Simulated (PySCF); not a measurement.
Gas-phase reaction: 2 SiF3OH → SiHF3 + HOF + 2 F + SiO

Method: PySCF energies plus ideal-gas RRHO corrections (1 bar). † marks an energy on the PBE0/def2-TZVP geometry and frequencies; other levels use their own. MP2 freezes the core. 6-31G* has spherical d functions here. Open shells (unrestricted): F (multiplicity 2); the rest are closed-shell singlets. Spin-orbit splitting is ignored; it lowers the true energy and changes the entropy of F. B3LYP is the form with VWN-RPA correlation. SiF3OH: computed as isolated molecules; such fragments, hydroxides, amides, oligomers or adducts are transient or little studied in the gas. MP2 isn't extrapolated to the basis-set limit.

BLYP/def2-TZVP† gives ΔH°(298 K) = 1741 kJ.

Problem. What do MP2/def2-SVP†, B3LYP/def2-TZVP†, B3LYP/6-31G* give?

Solution. MP2/def2-SVP†: 1787 kJ; B3LYP/def2-TZVP†: 1794 kJ; B3LYP/6-31G*: 1742 kJ. For scale, ΔH°(298 K) is 1741 kJ at this level, 1839 kJ at ωB97M-V/def2-TZVP†, and runs from 1546 to 2030 kJ over the 20 levels computed.
